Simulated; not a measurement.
`[MgH][SH]` + `F[C](F)F`• → `[Mg][SH]`• + trifluoromethane  (hydrogen abstraction from a Mg–H bond)

Computed with an electronic-structure code on PBE0-D4/def2-TZVP structures; ΔE is electronic, products minus reactants. CCSD(T)/CBS is the MP2 limit (def2-TZVPP, def2-QZVPP) plus CCSD(T) − MP2 in def2-TZVPP, frozen cores. This one scheme is used for every species. DFT in def2-TZVPP. Open shells (•) are unrestricted, without spin–orbit coupling. For Mg outer-core shells are correlated without core-valence functions, which leaves a few kJ/mol of doubt a bond.

```csv
level,ΔE (eV)
LDA (SPW92),-1.93
BLYP,-1.63
```

(1) What does CCSD(T)/CBS give? (Best estimate.)

Largest T1 diagnostic among the species: 0.014.

## Answers

(1) The calculation gave: -1.73 eV. The listed levels differ from it by -0.20, 0.10 eV.

At CCSD(T), def2-SVP lies −0.05 eV from the extrapolated value and def2-TZVPP −0.10 eV. From BLYP to BHLYP (50 % exact exchange), in def2-TZVPP and without D4, ΔE moves by −0.09 eV.

CCSD(T)/CBS has its own doubt, a few kJ/mol and more with outer-core shells, so smaller differences from it don't rank the levels.

Wall times of runs on species here (3 to 5 atoms): CCSD(T)/def2-SVP single point (4 runs), 0.35 to 1.4 s each; CCSD(T)/def2-QZVPP single point (3 runs), 23 to 44 s each. They ran on 2 to 4 threads of Arm Neoverse V2 (where recorded). Some hosts were shared, and the program was a development build.
